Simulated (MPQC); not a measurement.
# H2OSi (SMILES O[SiH]) at 6 levels

Wanted: a comparison of 6 runs (HF/3-21G, HF/def2-SVP, PBE0/def2-SVP, SVWN5/cc-pVDZ, B3LYP/def2-TZVP, MP2/3-21G) of H2OSi. 

The calculation is run with MPQC 2.3.1.

### 1 The system as given

H2OSi has 4 atoms, charge 0, and is taken as a singlet. As SMILES, `O[SiH]`. The shape comes from GFN2-xTB, which is rough for such elements, and wasn't checked as a minimum.

Bond lengths: O1–Si2 1.649 Å, O1–H3 0.952 Å, Si2–H4 1.481 Å. Angles: O1–Si2–H4 92.1°, Si2–O1–H3 123.5°.

### 2 Energy and gradient at HF/3-21G (run 1)

Input file run.in:

```
% H2OSi
molecule<Molecule>: (
    symmetry = c1
    unit = angstrom
    { atoms geometry } = {
        O  [ 0.083240 -0.684270 0.232470 ]
        Si [ 0.213460 0.930990 -0.075430 ]
        H  [ 0.683970 -1.162460 0.794790 ]
        H  [ -0.980670 0.915740 -0.951830 ]
    }
)
basis<GaussianBasisSet>: (
    name = "3-21G"
    molecule = $:molecule
    basisdir = "."
    puream = yes
)
mpqc: (
    checkpoint = no
    savestate = no
    restart = no
    do_energy = yes
    do_gradient = yes
    optimize = no
    mole<CLHF>: (
        molecule = $:molecule
        basis = $:basis
        total_charge = 0
        memory = 1000000000
        print_evals = yes
        print_npa = yes
        maxiter = 120
        value_accuracy = 1e-08
        guess_wavefunction<CLHF>: (
            molecule = $:molecule
            total_charge = 0
            memory = 1000000000
            value_accuracy = 1e-3
            basis<GaussianBasisSet>: (
                name = "STO-3G"
                molecule = $:molecule
            )
        )
    )
)
```

The basis set 3-21G is read from a file made from the Basis Set Exchange's data (not shown).

On the command line:

```bash
$ mpqc run.in > run.out
```

The log of the run:

```text
MPQC: Massively Parallel Quantum Chemistry
                                   Version 2.3.1

  Using IntegralV3 by default for molecular integrals evaluation

      CLSCF::init: total charge = 0

      docc = [ 12 ]
      nbasis = 16

  CLSCF::init: total charge = 0

  docc = [ 12 ]
  nbasis = 26

  Molecular formula H2OSi

  MPQC options:
    matrixkit     = <ReplSCMatrixKit>
    restart       = no
    checkpoint    = no
    savestate     = no
    do_energy     = yes
    do_gradient   = yes
    optimize      = no
    write_pdb     = no
    print_mole    = yes
    print_timings = yes

  SCF::compute: energy accuracy = 1.0000000e-08

  nuclear repulsion energy =   50.6219320642

  integral intermediate storage = 55868 bytes
  integral cache = 999938516 bytes
  Projecting guess wavefunction into the present basis set

      SCF::compute: energy accuracy = 1.0000000e-03

      nuclear repulsion energy =   50.6219320642

      integral intermediate storage = 33036 bytes
      integral cache = 999964788 bytes
      Starting from core Hamiltonian guess

[... 6 lines left out ...]
      iter     2 energy = -360.5202624595 delta = 1.22100e-01
[... 2 lines left out ...]
      iter     5 energy = -360.5526147193 delta = 2.83465e-03
[... 17 lines left out ...]
  iter     2 energy = -362.9760477053 delta = 6.13942e-02
[... 2 lines left out ...]
  iter     5 energy = -362.9954677634 delta = 2.32591e-03
[... 2 lines left out ...]
  iter     8 energy = -362.9954967771 delta = 5.46138e-05
[... 2 lines left out ...]
  iter    11 energy = -362.9954967972 delta = 4.90372e-07
[... 2 lines left out ...]
  iter    14 energy = -362.9954967973 delta = 1.07652e-08
[... 22 lines left out ...]
  Gradient of the MolecularEnergy:
[... 43 lines left out ...]
      3    H    0.474785  0.525215
      4    H   -0.363534  1.363534

  SCF Parameters:
    maxiter = 120
    density_reset_frequency = 10
    level_shift = 0.000000

  CLSCF Parameters:
    charge = 0.0000000000
    ndocc = 12
    docc = [ 12 ]

                               CPU Wall
mpqc:                         0.17 0.17
  NAO:                        0.00 0.00
  calc:                       0.16 0.16
    compute gradient:         0.03 0.03
      nuc rep:                0.00 0.00
      one electron gradient:  0.00 0.00
      overlap gradient:       0.00 0.00
      two electron gradient:  0.03 0.03
        contribution:         0.03 0.03
        setup:                0.00 0.00
    vector:                   0.13 0.13
[... 5 lines of this table left out ...]
        ao_gmat:              0.10 0.10
        init pmax:            0.00 0.00
        local data:           0.00 0.00
        setup:                0.00 0.00
        sum:                  0.00 0.00
        symm:                 0.00 0.00
[... 6 lines of this table left out ...]
          ao_gmat:            0.01 0.01
          init pmax:          0.00 0.00
          local data:         0.00 0.00
          setup:              0.00 0.00
          sum:                0.00 0.00
          symm:               0.00 0.00
  input:                      0.01 0.01
```

Wall time 0.24 s (1 thread of Arm Neoverse V1, shared host).

### 3 Energy and forces at HF/def2-SVP (run 2)

Input file mol.in:

```
% H2OSi
molecule<Molecule>: (
    symmetry = c1
    unit = angstrom
    { atoms geometry } = {
        O  [ 0.083240      -0.684270       0.232470 ]
        Si [ 0.213460       0.930990      -0.075430 ]
        H  [ 0.683970      -1.162460       0.794790 ]
        H  [ -0.980670       0.915740      -0.951830 ]
    }
)
basis<GaussianBasisSet>: (
    name = "def2-SVP"
    molecule = $:molecule
    basisdir = "."
    puream = yes
)
mpqc: (
    checkpoint = no
    savestate = no
    restart = no
    do_energy = yes
    do_gradient = yes
    optimize = no
    mole<CLHF>: (
        molecule = $:molecule
        basis = $:basis
        total_charge = 0
        memory = 1000000000
        print_evals = yes
        print_npa = yes
        maxiter = 120
        value_accuracy = 1e-08
        guess_wavefunction<CLHF>: (
            molecule = $:molecule
            total_charge = 0
            memory = 1000000000
            value_accuracy = 1e-3
            basis<GaussianBasisSet>: (
                name = "STO-3G"
                molecule = $:molecule
            )
        )
    )
)
```

The basis set def2-SVP is read from a file made from the Basis Set Exchange's data (not shown).

On the command line:

```bash
$ mpqc -o mol.out mol.in
```

The log of the run:

```text
MPQC: Massively Parallel Quantum Chemistry
                                   Version 2.3.1

  Using IntegralV3 by default for molecular integrals evaluation

      CLSCF::init: total charge = 0

      docc = [ 12 ]
      nbasis = 16

  CLSCF::init: total charge = 0

  docc = [ 12 ]
  nbasis = 42

  Molecular formula H2OSi

  MPQC options:
    matrixkit     = <ReplSCMatrixKit>
    restart       = no
    checkpoint    = no
    savestate     = no
    do_energy     = yes
    do_gradient   = yes
    optimize      = no
    write_pdb     = no
    print_mole    = yes
    print_timings = yes

  SCF::compute: energy accuracy = 1.0000000e-08

  nuclear repulsion energy =   50.6219320642

  integral intermediate storage = 171862 bytes
  integral cache = 999813690 bytes
  Projecting guess wavefunction into the present basis set

      SCF::compute: energy accuracy = 1.0000000e-03

      nuclear repulsion energy =   50.6219320642

      integral intermediate storage = 33036 bytes
      integral cache = 999964788 bytes
      Starting from core Hamiltonian guess

[... 5 lines left out ...]
      iter     1 energy = -360.0345065433 delta = 5.62107e-01
[... 2 lines left out ...]
      iter     4 energy = -360.5524275857 delta = 1.19202e-02
[... 17 lines left out ...]
  iter     1 energy = -364.4394730329 delta = 2.09272e-01
[... 2 lines left out ...]
  iter     4 energy = -364.7882713600 delta = 4.19648e-03
[... 2 lines left out ...]
  iter     7 energy = -364.7889714836 delta = 1.14556e-04
[... 2 lines left out ...]
  iter    10 energy = -364.7889717448 delta = 1.79013e-06
[... 2 lines left out ...]
  iter    13 energy = -364.7889717450 delta = 3.78164e-08
[... 22 lines left out ...]
  Gradient of the MolecularEnergy:
[... 43 lines left out ...]
      3    H    0.498472  0.497510  0.004018
      4    H   -0.360631  1.355977  0.004653

  SCF Parameters:
    maxiter = 120
    density_reset_frequency = 10
    level_shift = 0.000000

  CLSCF Parameters:
    charge = 0.0000000000
    ndocc = 12
    docc = [ 12 ]

                               CPU Wall
mpqc:                         0.82 0.82
  NAO:                        0.00 0.00
  calc:                       0.80 0.80
    compute gradient:         0.16 0.16
      nuc rep:                0.00 0.00
      one electron gradient:  0.00 0.00
      overlap gradient:       0.00 0.00
      two electron gradient:  0.15 0.15
        contribution:         0.14 0.14
        setup:                0.01 0.01
    vector:                   0.65 0.65
[... 5 lines of this table left out ...]
        ao_gmat:              0.59 0.59
        init pmax:            0.00 0.00
        local data:           0.00 0.00
        setup:                0.00 0.00
        sum:                  0.00 0.00
        symm:                 0.00 0.00
[... 6 lines of this table left out ...]
          ao_gmat:            0.01 0.01
          init pmax:          0.00 0.00
          local data:         0.00 0.00
          setup:              0.00 0.00
          sum:                0.00 0.00
          symm:               0.00 0.00
  input:                      0.01 0.01
```

It took 0.88 s on 1 thread of Arm Neoverse V1, shared host.

Run 3 isn't shown in full; the table further down has it.

### 4 Energy and forces at SVWN5/cc-pVDZ (run 4)

Input file mol.in:

```
% emacs should use -*- KeyVal -*- mode
molecule<Molecule>: (
  symmetry = c1
  unit = angstrom
  { atoms geometry } = {
    O  [ 0.083240 -0.684270 0.232470 ]
    Si [ 0.213460 0.930990 -0.075430 ]
    H  [ 0.683970 -1.162460 0.794790 ]
    H  [ -0.980670 0.915740 -0.951830 ]
  }
)
basis<GaussianBasisSet>: (
  name = "cc-pVDZ"
  molecule = $:molecule
  basisdir = "."
  puream = yes
)
mpqc: (
  checkpoint = no
  savestate = no
  restart = no
  do_energy = yes
  do_gradient = yes
  optimize = no
  mole<CLKS>: (
    molecule = $:molecule
    basis = $:basis
    total_charge = 0
    memory = 1000000000
    print_evals = yes
    print_npa = yes
    maxiter = 120
    value_accuracy = 1e-08
    functional<StdDenFunctional>: ( name = "SVWN5" )
    integrator<RadialAngularIntegrator>: ( grid = xfine )
    guess_wavefunction<CLHF>: (
      molecule = $:molecule
      total_charge = 0
      memory = 1000000000
      value_accuracy = 1e-3
      basis<GaussianBasisSet>: (
        name = "STO-3G"
        molecule = $:molecule
      )
    )
  )
)
```

The basis set cc-pVDZ is read from a file made from the Basis Set Exchange's data (not shown).

On the command line:

```bash
$ mpqc mol.in > mol.out
```

The log of the run:

```text
MPQC: Massively Parallel Quantum Chemistry
                                   Version 2.3.1

  Using IntegralV3 by default for molecular integrals evaluation

      CLSCF::init: total charge = 0

      docc = [ 12 ]
      nbasis = 16

  CLSCF::init: total charge = 0

  docc = [ 12 ]
  nbasis = 42

  Molecular formula H2OSi

  MPQC options:
    matrixkit     = <ReplSCMatrixKit>
    restart       = no
    checkpoint    = no
    savestate     = no
    do_energy     = yes
    do_gradient   = yes
    optimize      = no
    write_pdb     = no
    print_mole    = yes
    print_timings = yes

  SCF::compute: energy accuracy = 1.0000000e-08

  nuclear repulsion energy =   50.6219320642

  integral intermediate storage = 331068 bytes
  integral cache = 999654484 bytes
  Projecting guess wavefunction into the present basis set

      SCF::compute: energy accuracy = 1.0000000e-03

      nuclear repulsion energy =   50.6219320642

      integral intermediate storage = 33036 bytes
      integral cache = 999964788 bytes
      Starting from core Hamiltonian guess

[... 8 lines left out ...]
      iter     4 energy = -360.5524275857 delta = 1.19202e-02
[... 18 lines left out ...]
  iter     1 energy = -363.8677145232 delta = 2.86398e-01
[... 3 lines left out ...]
  iter     3 energy = -363.7900647741 delta = 9.13077e-02
[... 3 lines left out ...]
  iter     5 energy = -364.1823848920 delta = 1.89293e-02
[... 3 lines left out ...]
  iter     7 energy = -364.1829360016 delta = 1.38866e-03
[... 3 lines left out ...]
  iter     9 energy = -364.1829475823 delta = 3.49556e-05
[... 2 lines left out ...]
  Integrated electron density error = 0.000000074029
  iter    11 energy = -364.1829510514 delta = 6.42539e-06
  Integrated electron density error = 0.000000074029
[... 1 line left out ...]
  Integrated electron density error = 0.000000074023
  iter    13 energy = -364.1829510516 delta = 8.92525e-07
  Integrated electron density error = 0.000000074024
[... 1 line left out ...]
  Integrated electron density error = 0.000000074022
  iter    15 energy = -364.1829510516 delta = 4.05819e-08
[... 15 lines left out ...]
  Integrated electron density error = 0.000000074640
[... 7 lines left out ...]
  Gradient of the MolecularEnergy:
[... 95 lines left out ...]
  input:                      0.01 0.01
```

It took 7.5 s on 1 thread of Arm Neoverse V1, shared host.

Run 5 isn't shown in full; the table further down has it.

### 5 Energy and forces at MP2/3-21G (run 6)

Input file run.in:

```
% emacs should use -*- KeyVal -*- mode
molecule<Molecule>: (
  symmetry = c1
  unit = angstrom
  { atoms geometry } = {
    O  [ 0.083240 -0.684270 0.232470 ]
    Si [ 0.213460 0.930990 -0.075430 ]
    H  [ 0.683970 -1.162460 0.794790 ]
    H  [ -0.980670 0.915740 -0.951830 ]
  }
)
basis<GaussianBasisSet>: (
  name = "3-21G"
  molecule = $:molecule
  basisdir = "."
  puream = yes
)
mpqc: (
  checkpoint = no
  savestate = no
  restart = no
  do_energy = yes
  do_gradient = yes
  optimize = no
  mole<MBPT2>: (
    molecule = $:molecule
    basis = $:basis
    memory = 1000000000
    method = mp
    nfzc = 6
    reference<CLHF>: (
      molecule = $:molecule
      basis = $:basis
      total_charge = 0
      memory = 1000000000
      print_evals = yes
      maxiter = 120
      value_accuracy = 1e-08
      guess_wavefunction<CLHF>: (
        molecule = $:molecule
        total_charge = 0
        memory = 1000000000
        value_accuracy = 1e-3
        basis<GaussianBasisSet>: (
          name = "STO-3G"
          molecule = $:molecule
        )
      )
    )
  )
)
```

The basis set 3-21G is read from a file made from the Basis Set Exchange's data (not shown).

On the command line:

```bash
$ mpqc run.in > run.out
```

The log of the run:

```text
MPQC: Massively Parallel Quantum Chemistry
                                   Version 2.3.1

  Using IntegralV3 by default for molecular integrals evaluation

      CLSCF::init: total charge = 0

      docc = [ 12 ]
      nbasis = 16

  CLSCF::init: total charge = 0

  docc = [ 12 ]
  nbasis = 26

  Molecular formula H2OSi

  MPQC options:
    matrixkit     = <ReplSCMatrixKit>
    restart       = no
    checkpoint    = no
    savestate     = no
    do_energy     = yes
    do_gradient   = yes
    optimize      = no
    write_pdb     = no
    print_mole    = yes
    print_timings = yes
  Using symmetric orthogonalization.
  n(basis):            26
  Maximum orthogonalization residual = 3.29279
  Minimum orthogonalization residual = 0.063591

    Using symmetric orthogonalization.
  n(basis):            26
  Maximum orthogonalization residual = 3.29279
  Minimum orthogonalization residual = 0.063591

  Entered memgrp based MP2 routine
  Static memory used per node:    14824 Bytes
[... 9 lines left out ...]
  nuclear repulsion energy =   50.6219320642
[... 19 lines left out ...]
      iter     2 energy = -360.5202624595 delta = 1.22100e-01
[... 2 lines left out ...]
      iter     5 energy = -360.5526147193 delta = 2.83465e-03
[... 13 lines left out ...]
  iter     2 energy = -362.9760477053 delta = 6.13942e-02
[... 2 lines left out ...]
  iter     5 energy = -362.9954677634 delta = 2.32591e-03
[... 2 lines left out ...]
  iter     8 energy = -362.9954967771 delta = 5.46138e-05
[... 2 lines left out ...]
  iter    11 energy = -362.9954967972 delta = 4.90372e-07
[... 2 lines left out ...]
  iter    14 energy = -362.9954967973 delta = 1.07652e-08
[... 96 lines left out ...]
  Gradient of the MolecularEnergy:
[... 117 lines left out ...]
  input:                               0.01 0.01
```

Wall time 0.58 s (1 thread of Arm Neoverse V1, shared host).

### 6 Overview of the runs

```
run            level   starting guess  integration grid  frozen core orbitals  energy (Eh)  HOMO energy (eV)  LUMO energy (eV)  HOMO–LUMO gap (eV)  wall time
  1         HF/3-21G           STO-3G                 –                     –  -362.995497             -8.84              1.37               10.21     0.24 s
  2      HF/def2-SVP           STO-3G                 –                     –  -364.788972             -8.90              1.44               10.34     0.88 s
  3    PBE0/def2-SVP  MINI (Huzinaga)             xfine                     –  -365.537861             -6.29             -1.85                4.44       11 s
  4    SVWN5/cc-pVDZ           STO-3G             xfine                     –  -364.182951             -5.11             -2.81                2.29      7.5 s
  5  B3LYP/def2-TZVP           STO-3G             xfine                     –  -365.969677             -6.21             -2.18                4.03       40 s
  6        MP2/3-21G           STO-3G                 –                     6  -363.158961             -8.84              1.37               10.21     0.58 s
```

### 7 Summary of results

| quantity | value |
| --- | --- |
| run 6: total energy | -363.15896 Eh |
| run 6: HOMO energy (Hartree–Fock orbitals) | -8.84 eV |
| run 6: LUMO energy (Hartree–Fock orbitals) | 1.37 eV |
| run 6: HOMO–LUMO gap (Hartree–Fock orbitals) | 10.21 eV |
| run 6: correlation energy (6 core orbitals frozen) | -163.5 mEh |
| run 6: largest force on an atom | 1.700 eV/Å |

What this shows: Among the runs that give it from their own density at one geometry, the HOMO–LUMO gap runs from 2.29 eV (SVWN5/cc-pVDZ) to 10.34 eV (HF/def2-SVP). Basis or surroundings differ between these two runs. Totals of different functionals can't be ranked against each other. All runs together took 60 s, the longest 40 s.
